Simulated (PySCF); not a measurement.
# Basis-set dependence of excited states

C3H5ClO.
Numbering: `[CH2:1]=[C:2]([Cl:3])[O:4][CH3:5]` (hydrogens: H6, H7 on C1; H8, H9, H10 on C5)

Geometry (PBE0-D3(BJ)/def2-SVP, Å), atoms numbered from 1 in this order:
```xyz
10
C3H5ClO angstrom
C      1.8636   -0.1830    0.3571
C      0.7166    0.2650   -0.1532
Cl     0.4665    1.9787   -0.4337
O     -0.2731   -0.5342   -0.5524
C     -1.5897   -0.2291   -0.1434
H      1.9765   -1.2541    0.5286
H      2.6846    0.4975    0.5746
H     -2.2352   -1.0052   -0.5719
H     -1.6773   -0.2449    0.9561
H     -1.9041    0.7577   -0.5177
```

TDDFT with PBE0 (PySCF), vertical singlets, core orbitals frozen in the response, spherical d and f functions. The structure is a single PBE0-D3(BJ)/def2-SVP conformer in the gas phase; no vibrational or solvent corrections.

```csv
basis,functions,diffuse,S1 (eV),S2 (eV),S3 (eV),S4 (eV),S5 (eV),LUMO (eV),α (au)
6-31G*,84,no,6.38,7.14,7.67,8.02,8.44,0.59,44.9
def2-SVP,99,no,6.75,7.08,7.57,7.83,8.13,0.42,45.4
6-31+G*,104,yes,6.09,6.50,6.55,6.92,7.26,0.00,52.5
def2-SVPD,150,yes,6.19,6.64,6.80,7.37,7.39,-0.01,57.7
aug-cc-pVDZ,164,yes,5.98,6.25,6.44,6.57,6.88,-0.13,58.8
def2-TZVP,191,no,6.31,6.73,7.41,7.45,7.67,0.13,54.1
def2-TZVPD,242,yes,6.02,6.36,6.51,6.90,7.23,-0.06,59.2
```

Question: Compare the sets with the largest diffuse one.

Answer: States are compared by their number. Against the largest diffuse basis here (def2-TZVPD, itself not a converged limit), sets without diffuse functions differ by up to 0.74 eV in S1 and 1.21 eV in S5; the smaller diffuse sets differ by up to 0.18 and 0.35 eV. State by state, the largest deviation of a set without diffuse functions is S1 0.74, S2 0.78, S3 1.16, S4 1.12, S5 1.21 eV. The same number needn't mean the same state in each row. Against def2-TZVPD the polarisability deviates by -24% in 6-31G*, -23% in def2-SVP, -11% in 6-31+G*, -2% in def2-SVPD, -1% in aug-cc-pVDZ, -9% in def2-TZVP. A single + in a Pople set puts diffuse functions on heavy atoms only.

Wall time of the runs with 10 atoms in the input: TDDFT PBE0/6-31G*, 5.7 s; TDDFT PBE0/def2-SVP, 6.8 s; TDDFT PBE0/6-31+G*, 8.5 s; TDDFT PBE0/def2-TZVP, 17 s; TDDFT PBE0/aug-cc-pVDZ, 18 s; TDDFT PBE0/def2-SVPD, 21 s; TDDFT PBE0/def2-TZVPD, 30 s. They ran on one thread (processor not recorded). The times give a sense of scale, and aren't a controlled comparison.
